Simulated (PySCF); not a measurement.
Gas-phase reaction: 2 (CH₃)₂SiF₂ ⇌ 2 CH₃SiH₃ + C₂F₄

Method: PySCF energies plus ideal-gas RRHO corrections (1 bar). † marks an energy on the PBE0/def2-TZVP geometry and frequencies; other levels use their own. MP2 and CCSD(T) freeze the core. 6-31G* has spherical d functions here. All species are closed-shell singlets. B3LYP is the form with VWN-RPA correlation. MP2 isn't extrapolated to the basis-set limit; its ΔH°(298 K) is 1025.8 kJ in def2-SVP and 1147.1 kJ in def2-TZVPP. CCSD(T) isn't extrapolated to the basis-set limit. The harmonic model lacks anharmonicity and excited electronic states, which grow with temperature; levels with a mode under 35 cm⁻¹ are left out. Internal rotation in (CH₃)₂SiF₂, CH₃SiH₃ is treated as a harmonic vibration of one conformer, which makes the entropy rough.

```csv
level,"ΔE electronic, kJ","ΔH°(298 K), kJ","ΔS°(298 K), J/K","ΔG°(1400 K), kJ"
B3LYP/def2-TZVP†,1091,1049,133,871
BLYP/def2-TZVP†,1051,1010,133,832
CCSD(T)/def2-SVP†,1013,971,133,793
HF/6-31G*,1099,1056,134,877
MP2/def2-SVP†,1067,1026,133,848
PBE0/def2-QZVP†,1108,1066,133,888
r2SCAN/def2-TZVP†,1125,1084,133,906
ωB97X-V/def2-TZVP†,1114,1072,133,894
```
ΔH° is lowest at CCSD(T)/def2-SVP† and highest at r2SCAN/def2-TZVP†. No reference value is set beside these.
